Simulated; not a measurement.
A run for the program: R-CCSD(T)/aug-cc-pVDZ on H2O (SMILES O) with ghost functions, monomers drawn apart or pushed together.

Input:
```yaml
crystal:
  periodic: [false, false, false]
  atoms:
    - {symbol: O, position_ang: [0.34622330, 0.03161449, -0.11398864]}
    - {symbol: H, position_ang: [-0.02326593, 0.55664892, 0.60845326]}
    - {symbol: H, position_ang: [-0.32053056, 0.05273740, -0.80785887]}
basis:
  gaussian:
    orbitals: aug-cc-pVDZ
    ghost_atoms:
      - {symbol: C, position_ang: [-0.30526325, -1.48346033, 3.87337494]}
      - {symbol: Br, position_ang: [-1.18984644, 0.25209293, 4.13538209]}
      - {symbol: H, position_ang: [0.55909695, -1.50331079, 4.52723158]}
      - {symbol: H, position_ang: [-0.02285226, -1.53487259, 2.82758042]}
      - {symbol: H, position_ang: [-1.02257894, -2.25103997, 4.14064537]}
magnetization: {spin_polarized: false}
correlation: {method: ccsd_t, electrons: outside_noble_gas}
scf: {lower_state_search: off}
```

The log:

```
WARN dft: RAYON_NUM_THREADS=1 ignored (pool sized by the plan → 1); use --threads N
Functional definition: HF
these checks for a lower state are left out or cut short: stability, starts, cluster_reference, orbital_swaps, neighbouring_geometries, increment
integrals: 0.21 GiB planned
962 factors; integrals over basis functions are off by at most 1.1e-3 eV
mean field: 0.19 GiB planned
mean field evaluation 1: about -2067.3115 eV, gradient 3.3e1 eV
mean field evaluation 2: about -2067.3108 eV, gradient 3.3e1 eV
mean field evaluation 4: about -2069.1731 eV, gradient 1.5e0 eV
mean field evaluation 8: about -2069.1810 eV, gradient 5.9e-4 eV
mean field -2069.18098462 eV, -76.0409986436 hartree, gradient 2.1e-6 eV, S^2 0.000000; 0 other end points of the search recorded, 0 dependent functions left out
1 core orbitals not correlated
reference -2069.18098462 eV, -76.0409986436 hartree; 4, 4 occupied and 122, 122 virtual orbitals, 962 factors
second order -5.98859588 eV of doubles, -0.00000000 eV of singles
coupled cluster: 0.62 GiB planned
cycle   1  -6.04472774 eV  change   -5.6e-2 eV  update   5.2e-2
cycle   2  -6.16551025 eV  change   -1.2e-1 eV  update   1.4e-2
cycle   3  -6.20160419 eV  change   -3.6e-2 eV  update   7.1e-3
cycle   4  -6.19928961 eV  change    2.3e-3 eV  update   1.3e-3
cycle   5  -6.19890274 eV  change    3.9e-4 eV  update   4.7e-4
cycle   6  -6.19904952 eV  change   -1.5e-4 eV  update   1.3e-4
cycle   7  -6.19901786 eV  change    3.2e-5 eV  update   4.6e-5
cycle   8  -6.19899994 eV  change    1.8e-5 eV  update   1.5e-5
cycle   9  -6.19899767 eV  change    2.3e-6 eV  update   5.1e-6
perturbative correction -0.14377861 eV, -0.0052837665 hartree
Total energy: -2075.52376090 eV, -76.2740913725 hartree
Checks for a lower state left out: stability, starts, cluster_reference, orbital_swaps, neighbouring_geometries, increment
```

The calculation finished and met its thresholds.

Cost: around 9 core-seconds (rough).
